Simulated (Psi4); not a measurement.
**MgSH (SMILES [Mg][SH]) at U-revPBE/def2-TZVPPD**

What is the vertical electron affinity of MgSH at U-revPBE/def2-TZVPPD? 

The results are computed with Psi4 1.11.

## 1. Starting point

MgSH has 3 atoms, charge 0, and is taken as a doublet. As SMILES, `[Mg][SH]`. Geometry: relaxed at PBE0-D4/def2-TZVP.

Bond lengths: Mg1–S2 2.325 Å, S2–H3 1.346 Å. Angles: Mg1–S2–H3 91.4°.

## 2. Energy and forces at U-revPBE/def2-TZVPPD

job.in

```
memory 1.6 GB

molecule m {
  0 2
  Mg     1.366100    -0.566400     0.678300
  S     -0.680600    -0.418400    -0.415200
  H     -0.696400     0.920100    -0.276400
  units angstrom
  symmetry c1
}

set basis def2-TZVPPD
set reference uks
set puream true
set e_convergence 1e-09
set d_convergence 1e-08
set scf_type pk
set dft_radial_points 99
set dft_spherical_points 590
set maxiter 200

result = gradient("revpbe")
print_variables()
```

Run with:

```
$ psi4 job.in job.out -n 1
```

job.out (excerpt; [...] marks lines left out):

```text
[...]
  Running in c1 symmetry.
[...]
  Nuclear repulsion =   52.325487327592249
[...]
  Multiplicity = 2
[...]
  Nalpha       = 15
  Nbeta        = 14
[...]
    Number of basis functions: 103
[...]
   @UKS iter   1:  -598.60469610827693   -1.72024e-01   6.44483e-03 DIIS/ADIIS
[...]
   @UKS iter  12:  -598.78321400799689   -5.33191e-11   8.50376e-09 DIIS
[...]
   @S^2 Observed:                7.510964086E-01
[...]
    Orbital Energies [Eh]
    ---------------------
    Alpha Occupied:
       1A    -88.026862     2A    -46.274562     3A     -7.642524
       4A     -5.658014     5A     -5.654055     6A     -5.650554
       7A     -2.965499     8A     -1.753609     9A     -1.752717
      10A     -1.749091    11A     -0.622375    12A     -0.341230
      13A     -0.260070    14A     -0.209789    15A     -0.168087
    Alpha Virtual:
      16A     -0.066728    17A     -0.058650    18A     -0.023221
      19A      0.006259    20A      0.028202    21A      0.032433
      22A      0.033317    23A      0.041711    24A      0.047470
      25A      0.055562    26A      0.067319    27A      0.074780
[...]
  @UKS Final Energy:  -598.78321400799689
   => Energetics <=
    Nuclear Repulsion Energy =             52.3254873275922492
    One-Electron Energy =                -934.7114044433717481
    Two-Electron Energy =                 326.0257892206769839
    DFT Exchange-Correlation Energy =     -42.4230861128943175
    Empirical Dispersion Energy =           0.0000000000000000
    VV10 Nonlocal Energy =                  0.0000000000000000
    Total Energy =                       -598.7832140079968894
[...]
 Multipole Moments:
 ------------------------------------------------------------------------------------
     Multipole            Electronic (a.u.)      Nuclear  (a.u.)        Total (a.u.)
 ------------------------------------------------------------------------------------
 L = 1.  Multiply by 2.5417464519 to convert [e a0] to [Debye]
 Dipole X            :          1.9047951           -0.8746283            1.0301668
 Dipole Y            :         -1.1849870            1.2965257            0.1115386
 Dipole Z            :         -0.0000000           -0.0000000           -0.0000000
 Magnitude           :                                                    1.0361875
[...]
  -Total Gradient:
     Atom            X                  Y                   Z
    ------   -----------------  -----------------  -----------------
       1       -0.005257997885     0.000345161241    -0.000000000002
       2        0.005445388139     0.004811153523     0.000000000001
       3       -0.000185886460    -0.005155789833     0.000000000001
[...]
```

It took 17 s on 1 thread of Intel Xeon Platinum 8488C (Sapphire Rapids), shared host; peak memory 0.64 GiB.

## 3. The singlet anion, same level

hmgs.xyz

```xyz
3
HMgS
Mg     1.366100    -0.566400     0.678300
S     -0.680600    -0.418400    -0.415200
H     -0.696400     0.920100    -0.276400
```

calc.py

```python
import psi4

psi4.set_memory(1600000000)
psi4.set_num_threads(1)
psi4.core.set_output_file('psi4.out', False)

with open('hmgs.xyz') as f:
    atoms = ''.join(f.readlines()[2:])
mol = psi4.geometry('-1 1\n' + atoms + 'symmetry c1')

psi4.set_options({
    'basis': 'def2-TZVPPD',
    'puream': True,
    'e_convergence': 1e-09,
    'd_convergence': 1e-08,
    'scf_type': 'pk',
    'dft_radial_points': 99,
    'dft_spherical_points': 590,
})

E = psi4.gradient('revpbe')
print('gradient / Eh bohr^-1')
print(E.np.round(6))
```

Run with:

```
$ python calc.py
```

psi4.out (excerpt; [...] marks lines left out):

```text
[...]
  Running in c1 symmetry.
[...]
  Nuclear repulsion =   52.325487327592249
[...]
  Multiplicity = 1
[...]
  Nalpha       = 15
  Nbeta        = 15
[...]
    Number of basis functions: 103
[...]
   @RKS iter   1:  -598.57958526151674   -1.46914e-01   7.02189e-03 DIIS/ADIIS
[...]
   @RKS iter  13:  -598.82659034378867   -2.04636e-12   1.64486e-09 DIIS
[...]
    Orbital Energies [Eh]
    ---------------------
    Doubly Occupied:
       1A    -87.852238     2A    -46.050937     3A     -7.469001
       4A     -5.485139     5A     -5.478281     6A     -5.477899
       7A     -2.742552     8A     -1.530306     9A     -1.529665
      10A     -1.526307    11A     -0.451889    12A     -0.175668
      13A     -0.081982    14A     -0.045435    15A      0.033886
[...]
  @RKS Final Energy:  -598.82659034378867
   => Energetics <=
    Nuclear Repulsion Energy =             52.3254873275922492
    One-Electron Energy =                -940.2221930914001859
    Two-Electron Energy =                 331.6390224767136488
    DFT Exchange-Correlation Energy =     -42.5689070566943784
    Empirical Dispersion Energy =           0.0000000000000000
    VV10 Nonlocal Energy =                  0.0000000000000000
    Total Energy =                       -598.8265903437886664
[...]
 Multipole Moments:
 ------------------------------------------------------------------------------------
     Multipole            Electronic (a.u.)      Nuclear  (a.u.)        Total (a.u.)
 ------------------------------------------------------------------------------------
 L = 1.  Multiply by 2.5417464519 to convert [e a0] to [Debye]
 Dipole X            :         -0.7941215           -0.8746283           -1.6687498
 Dipole Y            :         -1.0542363            1.2965257            0.2422894
 Dipole Z            :         -0.0000000           -0.0000000           -0.0000000
 Magnitude           :                                                    1.6862473
[...]
  -Total Gradient:
     Atom            X                  Y                   Z
    ------   -----------------  -----------------  -----------------
       1       -0.024757267077     0.001477812671     0.000000000001
       2        0.025152392845     0.003858870017     0.000000000000
       3       -0.000394347191    -0.005336359441    -0.000000000002
[...]
```

On the terminal:

```text
gradient / Eh bohr^-1
[[-0.024757  0.001478  0.      ]
 [ 0.025152  0.003859  0.      ]
 [-0.000394 -0.005336 -0.      ]]
```

It took 14 s on 1 thread of Intel Xeon Platinum 8488C (Sapphire Rapids), shared host; peak memory 0.63 GiB.

## 4. Results

Level: U-revPBE/def2-TZVPPD.

```
                                                            quantity          value
                                          doublet MgSH: total energy  -598.78321 Eh
                                         doublet MgSH: dipole moment         2.63 D
                    doublet MgSH: HOMO energy (highest over α and β)       -4.57 eV
                     doublet MgSH: LUMO energy (lowest over α and β)       -3.33 eV
                                                  doublet MgSH: ⟨S²⟩          0.751
                              doublet MgSH: largest force on an atom     0.374 eV/Å
                                         singlet anion: total energy  -598.82659 Eh
                                          singlet anion: HOMO energy        0.92 eV
                                          singlet anion: LUMO energy        2.62 eV
singlet anion: HOMO–LUMO gap (to an unbound level, set by the basis)        1.69 eV
                             singlet anion: largest force on an atom     1.309 eV/Å
                   vertical electron affinity (to the singlet anion)       1.180 eV
```

At fixed nuclei the extra electron is bound by 1.18 eV (27 kcal/mol). The largest force (doublet MgSH) is 0.37 eV/Å: the shape isn't a stationary point for this species at this level. The HOMO (singlet anion) lies at positive energy, 0.92 eV, as semi-local functionals often give for anions; only total energies tell whether the electron is bound.
